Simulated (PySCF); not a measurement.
# NH3: NMR shifts at several levels of theory, part 2 of 2

PySCF 2.14.0. Atoms count from 0. Earlier steps stand in the parts before.

### Step 8. Nuclear shieldings: BP86/pcSseg-3

Job settings and geometry (Å):

```
{"job": {"kind": "nmr", "xc": "BP86", "basis": "pcSseg-3", "pop": false}, "charge": 0, "multiplicity": 1}
N      0.005567     0.002694     0.269341
H      0.924501    -0.196064    -0.106804
H     -0.630350    -0.700539    -0.086466
H     -0.289484     0.898682    -0.098925
```

With the program's defaults for keys left out, this is: GIAO BP86/pcSseg-3 NMR shielding, non-relativistic, gas phase.

The log of the run:

```text
coarse grid: 2928 points
cycle   1  E = -56.5458006255  dE = -5.700e-02  |g| = 4.830e-01  |ddm| = 8.665e-01
cycle   2  E = -56.3989003336  dE =  1.469e-01  |g| = 9.376e-01  |ddm| = 1.697e+00
cycle   3  E = -56.5971445403  dE = -1.982e-01  |g| = 1.983e-02  |ddm| = 1.506e+00
cycle   4  E = -56.5972373188  dE = -9.278e-05  |g| = 5.980e-03  |ddm| = 1.676e-02
cycle   5  E = -56.5972438695  dE = -6.551e-06  |g| = 9.863e-04  |ddm| = 5.339e-03
final grid: 27112 points
cycle   6  E = -56.5926438439  dE = -1.061e-04  |g| = 5.132e-03  |ddm| = 7.193e-02
cycle   7  E = -56.5926336395  dE =  1.020e-05  |g| = 8.557e-03  |ddm| = 4.874e-03
cycle   8  E = -56.5926482052  dE = -1.457e-05  |g| = 6.586e-04  |ddm| = 4.858e-03
cycle   9  E = -56.5926482888  dE = -8.355e-08  |g| = 1.393e-04  |ddm| = 8.708e-04
cycle  10  E = -56.5926482926  dE = -3.866e-09  |g| = 5.869e-06  |ddm| = 2.160e-04
cycle  11  E = -56.5926482927  dE = -8.782e-12  |g| = 7.021e-07  |ddm| = 6.757e-06
converged SCF energy = -56.5926482927

GIAO shielding tensors (ppm)
atom      isotropic    diamagn.    paramagn.     s11        s22        s33       span
  0 N      259.875     319.342     -59.466    225.945    276.832    276.849     50.903
  1 H       31.597      31.682      -0.085     26.079     26.858     41.853     15.774
  2 H       31.593      31.681      -0.088     26.077     26.854     41.848     15.771
  3 H       31.594      31.678      -0.083     26.078     26.855     41.850     15.772
```

It took 3.7 s on 1 thread, shared host.

Key values: σ N0 259.9, H1 31.59 ppm (means over like atoms).

### Step 9. NMR shieldings: OPBE/pcSseg-3

Job settings and geometry (Å):

```
{"job": {"kind": "nmr", "xc": "OPBE", "basis": "pcSseg-3", "pop": false}, "charge": 0, "multiplicity": 1}
N      0.005567     0.002694     0.269341
H      0.924501    -0.196064    -0.106804
H     -0.630350    -0.700539    -0.086466
H     -0.289484     0.898682    -0.098925
```

With the program's defaults for keys left out, this is: GIAO OPBE/pcSseg-3 NMR shielding, non-relativistic, gas phase.

The log of the run:

```text
coarse grid: 2928 points
cycle   1  E = -56.5293070227  dE = -6.999e-02  |g| = 4.558e-01  |ddm| = 8.470e-01
cycle   2  E = -56.4022475250  dE =  1.271e-01  |g| = 8.623e-01  |ddm| = 1.647e+00
cycle   3  E = -56.5758490380  dE = -1.736e-01  |g| = 1.944e-02  |ddm| = 1.364e+00
cycle   4  E = -56.5759143711  dE = -6.533e-05  |g| = 5.484e-03  |ddm| = 4.403e-02
cycle   5  E = -56.5759195591  dE = -5.188e-06  |g| = 1.184e-03  |ddm| = 1.242e-02
final grid: 27112 points
cycle   6  E = -56.5673877679  dE = -1.900e-04  |g| = 8.166e-03  |ddm| = 1.281e-01
cycle   7  E = -56.5673641814  dE =  2.359e-05  |g| = 1.320e-02  |ddm| = 9.826e-03
cycle   8  E = -56.5674000556  dE = -3.587e-05  |g| = 8.557e-04  |ddm| = 7.733e-03
cycle   9  E = -56.5674001996  dE = -1.439e-07  |g| = 1.847e-04  |ddm| = 1.258e-03
cycle  10  E = -56.5674002062  dE = -6.676e-09  |g| = 9.529e-06  |ddm| = 3.014e-04
cycle  11  E = -56.5674002063  dE = -2.498e-11  |g| = 1.131e-06  |ddm| = 1.999e-05
converged SCF energy = -56.5674002063

GIAO shielding tensors (ppm)
atom      isotropic    diamagn.    paramagn.     s11        s22        s33       span
  0 N      262.043     316.990     -54.947    229.236    278.439    278.455     49.219
  1 H       31.614      31.292       0.322     26.026     26.836     41.980     15.955
  2 H       31.611      31.293       0.318     26.024     26.833     41.976     15.952
  3 H       31.612      31.291       0.321     26.025     26.834     41.977     15.952
```

Run time: 3.5 s. Hardware: 1 thread, shared host.

This run: σ N0 262.0, H1 31.61 ppm (means over like atoms).

### Step 10. Nuclear shieldings: KT2/pcSseg-3

Job settings and geometry (Å):

```
{"job": {"kind": "nmr", "xc": "KT2", "basis": "pcSseg-3", "pop": false}, "charge": 0, "multiplicity": 1}
N      0.005567     0.002694     0.269341
H      0.924501    -0.196064    -0.106804
H     -0.630350    -0.700539    -0.086466
H     -0.289484     0.898682    -0.098925
```

Level: GIAO KT2/pcSseg-3 NMR shielding, non-relativistic, gas phase.

The log of the run:

```text
coarse grid: 2928 points
cycle   1  E = -57.4058624269  dE = -6.107e-02  |g| = 4.791e-01  |ddm| = 8.812e-01
cycle   2  E = -57.2756052528  dE =  1.303e-01  |g| = 8.837e-01  |ddm| = 1.442e+00
cycle   3  E = -57.4567107929  dE = -1.811e-01  |g| = 1.943e-02  |ddm| = 1.271e+00
cycle   4  E = -57.4568124202  dE = -1.016e-04  |g| = 5.032e-03  |ddm| = 1.873e-02
cycle   5  E = -57.4568170085  dE = -4.588e-06  |g| = 1.034e-03  |ddm| = 6.282e-03
final grid: 27112 points
cycle   6  E = -57.4469845548  dE = -2.883e-04  |g| = 8.275e-03  |ddm| = 9.700e-02
cycle   7  E = -57.4469685692  dE =  1.599e-05  |g| = 1.084e-02  |ddm| = 1.272e-02
cycle   8  E = -57.4469921833  dE = -2.361e-05  |g| = 2.065e-03  |ddm| = 8.178e-03
cycle   9  E = -57.4469930715  dE = -8.882e-07  |g| = 2.088e-04  |ddm| = 9.235e-04
cycle  10  E = -57.4469930800  dE = -8.516e-09  |g| = 1.867e-05  |ddm| = 2.770e-04
cycle  11  E = -57.4469930801  dE = -8.656e-11  |g| = 7.934e-07  |ddm| = 2.806e-05
converged SCF energy = -57.4469930801

GIAO shielding tensors (ppm)
atom      isotropic    diamagn.    paramagn.     s11        s22        s33       span
  0 N      263.533     321.668     -58.135    231.321    279.631    279.647     48.326
  1 H       31.584      31.682      -0.098     26.047     26.829     41.875     15.828
  2 H       31.580      31.679      -0.099     26.045     26.826     41.870     15.826
  3 H       31.581      31.677      -0.096     26.046     26.826     41.872     15.826
```

It took 3.5 s on 1 thread, shared host.

Key values: σ N0 263.5, H1 31.58 ppm (means over like atoms).

### Step 11. Shielding tensors: KT3/pcSseg-3

Job settings and geometry (Å):

```
{"job": {"kind": "nmr", "xc": "KT3", "basis": "pcSseg-3", "pop": false}, "charge": 0, "multiplicity": 1}
N      0.005567     0.002694     0.269341
H      0.924501    -0.196064    -0.106804
H     -0.630350    -0.700539    -0.086466
H     -0.289484     0.898682    -0.098925
```

With the program's defaults for keys left out, this is: GIAO KT3/pcSseg-3 NMR shielding, non-relativistic, gas phase.

The log of the run:

```text
coarse grid: 2928 points
cycle   1  E = -57.3576898622  dE = -6.210e-02  |g| = 4.889e-01  |ddm| = 8.627e-01
cycle   2  E = -57.2063327488  dE =  1.514e-01  |g| = 9.255e-01  |ddm| = 1.586e+00
cycle   3  E = -57.4109117683  dE = -2.046e-01  |g| = 2.131e-02  |ddm| = 1.361e+00
cycle   4  E = -57.4110262689  dE = -1.145e-04  |g| = 4.704e-03  |ddm| = 4.260e-02
cycle   5  E = -57.4110302953  dE = -4.026e-06  |g| = 1.117e-03  |ddm| = 8.751e-03
final grid: 27112 points
cycle   6  E = -57.4008485725  dE = -2.881e-04  |g| = 5.221e-03  |ddm| = 1.135e-01
cycle   7  E = -57.4008491432  dE = -5.707e-07  |g| = 2.002e-03  |ddm| = 5.525e-03
cycle   8  E = -57.4008489860  dE =  1.573e-07  |g| = 2.144e-03  |ddm| = 3.728e-03
cycle   9  E = -57.4008499465  dE = -9.605e-07  |g| = 3.382e-04  |ddm| = 1.515e-03
cycle  10  E = -57.4008499696  dE = -2.317e-08  |g| = 1.036e-05  |ddm| = 2.528e-04
cycle  11  E = -57.4008499696  dE = -2.689e-11  |g| = 8.504e-07  |ddm| = 2.454e-05
converged SCF energy = -57.4008499696

GIAO shielding tensors (ppm)
atom      isotropic    diamagn.    paramagn.     s11        s22        s33       span
  0 N      260.937     318.499     -57.562    228.590    277.103    277.119     48.530
  1 H       31.682      31.496       0.186     26.195     27.037     41.814     15.619
  2 H       31.678      31.494       0.184     26.193     27.033     41.809     15.616
  3 H       31.679      31.492       0.187     26.194     27.034     41.810     15.617
```

It took 3.5 s on 1 thread, shared host.

This run: σ N0 260.9, H1 31.68 ppm (means over like atoms).

### Step 12. NMR shieldings: B97-D/pcSseg-3

Job settings and geometry (Å):

```
{"job": {"kind": "nmr", "xc": "B97-D", "basis": "pcSseg-3", "pop": false}, "charge": 0, "multiplicity": 1}
N      0.005567     0.002694     0.269341
H      0.924501    -0.196064    -0.106804
H     -0.630350    -0.700539    -0.086466
H     -0.289484     0.898682    -0.098925
```

Level: GIAO B97-D/pcSseg-3 NMR shielding, non-relativistic, gas phase.

The log of the run:

```text
coarse grid: 2928 points
cycle   1  E = -56.5136293807  dE = -6.028e-02  |g| = 4.749e-01  |ddm| = 8.606e-01
cycle   2  E = -56.3746365731  dE =  1.390e-01  |g| = 9.110e-01  |ddm| = 1.722e+00
cycle   3  E = -56.5638110810  dE = -1.892e-01  |g| = 1.848e-02  |ddm| = 1.498e+00
cycle   4  E = -56.5638831282  dE = -7.205e-05  |g| = 5.667e-03  |ddm| = 4.231e-02
cycle   5  E = -56.5638889856  dE = -5.857e-06  |g| = 9.480e-04  |ddm| = 1.226e-02
final grid: 27112 points
cycle   6  E = -56.5577037141  dE = -1.361e-04  |g| = 5.278e-03  |ddm| = 1.318e-01
cycle   7  E = -56.5576954201  dE =  8.294e-06  |g| = 7.819e-03  |ddm| = 9.967e-03
cycle   8  E = -56.5577076751  dE = -1.226e-05  |g| = 1.002e-03  |ddm| = 5.859e-03
cycle   9  E = -56.5577078728  dE = -1.977e-07  |g| = 1.592e-04  |ddm| = 3.547e-04
cycle  10  E = -56.5577078776  dE = -4.767e-09  |g| = 1.073e-05  |ddm| = 2.225e-04
cycle  11  E = -56.5577078776  dE = -2.935e-11  |g| = 6.200e-07  |ddm| = 1.996e-05
converged SCF energy = -56.5577078776

GIAO shielding tensors (ppm)
atom      isotropic    diamagn.    paramagn.     s11        s22        s33       span
  0 N      257.905     321.753     -63.848    224.259    274.721    274.737     50.478
  1 H       31.648      31.742      -0.094     26.163     26.994     41.787     15.624
  2 H       31.645      31.744      -0.099     26.162     26.990     41.783     15.621
  3 H       31.646      31.739      -0.093     26.162     26.991     41.784     15.622
```

Wall time 3.6 s (1 thread, shared host).

This run: σ N0 257.9, H1 31.65 ppm (means over like atoms).

### Step 13. NMR shieldings: B3LYP/pcSseg-3

Job settings and geometry (Å):

```
{"job": {"kind": "nmr", "xc": "B3LYP", "basis": "pcSseg-3", "pop": false}, "charge": 0, "multiplicity": 1}
N      0.005567     0.002694     0.269341
H      0.924501    -0.196064    -0.106804
H     -0.630350    -0.700539    -0.086466
H     -0.289484     0.898682    -0.098925
```

With the program's defaults for keys left out, this is: GIAO B3LYP/pcSseg-3 NMR shielding, non-relativistic, gas phase.

The log of the run:

```text
coarse grid: 2928 points
cycle   1  E = -56.5591810563  dE = -8.277e-02  |g| = 4.155e-01  |ddm| = 8.712e-01
cycle   2  E = -56.5077225203  dE =  5.146e-02  |g| = 6.446e-01  |ddm| = 7.560e-01
cycle   3  E = -56.5970972321  dE = -8.937e-02  |g| = 1.714e-02  |ddm| = 5.404e-01
cycle   4  E = -56.5971516146  dE = -5.438e-05  |g| = 4.512e-03  |ddm| = 1.881e-02
cycle   5  E = -56.5971551618  dE = -3.547e-06  |g| = 3.740e-04  |ddm| = 3.488e-03
final grid: 27112 points
cycle   6  E = -56.5944855860  dE = -6.308e-05  |g| = 4.724e-03  |ddm| = 6.724e-02
cycle   7  E = -56.5944808635  dE =  4.723e-06  |g| = 6.623e-03  |ddm| = 3.934e-03
cycle   8  E = -56.5944894669  dE = -8.603e-06  |g| = 3.065e-04  |ddm| = 3.123e-03
cycle   9  E = -56.5944894854  dE = -1.854e-08  |g| = 5.471e-05  |ddm| = 2.365e-04
cycle  10  E = -56.5944894860  dE = -5.599e-10  |g| = 3.988e-06  |ddm| = 6.774e-05
converged SCF energy = -56.5944894860

GIAO shielding tensors (ppm)
atom      isotropic    diamagn.    paramagn.     s11        s22        s33       span
  0 N      258.591     315.997     -57.406    225.562    275.097    275.115     49.553
  1 H       31.522      31.368       0.154     25.957     26.764     41.845     15.888
  2 H       31.519      31.366       0.152     25.955     26.760     41.840     15.885
  3 H       31.519      31.364       0.155     25.956     26.761     41.842     15.886
```

Run time: 2.7 s. Hardware: 1 thread, shared host.

This run: σ N0 258.6, H1 31.52 ppm (means over like atoms).

### Step 14. Comparing the runs: NMR shifts

Isotropic shieldings (ppm), means over like atoms, with basis size and wall time:

```csv
run,H1,N0,functions,time
X3LYP/pcSseg-2,31.62,261.3,78,0.9 s
PW91/pcSseg-2,31.68,262.9,78,1.1 s
HF/pcSseg-3,31.36,260.9,171,1.3 s
LDA/pcSseg-3,31.18,265.4,171,2.6 s
PBE/pcSseg-3,31.56,261.0,171,3.5 s
BLYP/pcSseg-3,31.64,257.6,171,3.6 s
BP86/pcSseg-3,31.59,259.9,171,3.7 s
OPBE/pcSseg-3,31.61,262.0,171,3.5 s
KT2/pcSseg-3,31.58,263.5,171,3.5 s
KT3/pcSseg-3,31.68,260.9,171,3.5 s
B97-D/pcSseg-3,31.65,257.9,171,3.6 s
B3LYP/pcSseg-3,31.52,258.6,171,2.7 s
```

### Step 15. Outcome

The summary covers parts 1 to 2.

```
                                                               quantity                  value
shieldings of H, N (X3LYP/pcSseg-2, a mean where the table joins atoms)  H1 31.6, N0 261.3 ppm
                                           range of the shielding of N0     257.6 to 265.4 ppm
```

In words: Single values in the summary come from the first run of each kind that ended normally (X3LYP/pcSseg-2), which need not be the best level. At X3LYP/pcSseg-2: The largest span, 52 ppm, is at N0, where the paramagnetic term is -52 ppm. Across the 12 runs the shielding of N0 moves most, between 257.6 (BLYP/pcSseg-3) and 265.4 ppm (LDA/pcSseg-3).
